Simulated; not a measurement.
Reaction (isomerisation): `FC1CCO1` → `C=CC(O)F`

Program: an electronic-structure code. Geometries: PBE0-D4/def2-TZVP. ΔE: electronic, gas phase. CCSD(T)/CBS is the MP2 limit (def2-TZVPP, def2-QZVPP) plus CCSD(T) − MP2 in def2-TZVPP, frozen cores. Functionals use def2-TZVPP. One conformer a species, not always the lowest.

CCSD(T)/CBS gives -37.9 kJ/mol.

Problem. Another level gave -30.0 kJ/mol. Which?
A. ωB97M-V/def2-TZVPP
B. PBE/def2-TZVPP
C. HF/def2-TZVPP
D. ωB97X-V/def2-TZVPP

Solution. A. ωB97M-V -30.0, PBE -25.7, ωB97X-V -18.7, HF/def2-TZVPP -41.7 kJ/mol.

Largest T1 diagnostic among the species: 0.012.

From PBE to PBE0 (25 % exact exchange), in def2-TZVPP and without D4, ΔE moves by +4.3 kJ/mol. In def2-TZVPP, CCSD(T) changes the Hartree–Fock value by +6.6 kJ/mol (the triples alone add −1.2 kJ/mol) and MP2 changes it by +9.0 kJ/mol.

CCSD(T)/CBS has its own doubt, a few kJ/mol and more with outer-core shells, so smaller differences from it don't rank the levels.

Wall-clock times of runs on species here (10 atoms): PBE0-D4/def2-TZVPP single point (2 runs), 1.6 to 2 s each; CCSD(T)/def2-TZVPP single point (2 runs), 85 s to 1.8 min each. They ran on 4 threads of Arm Neoverse V1 or Arm Neoverse V2. The hosts were shared, and the program was a development build.
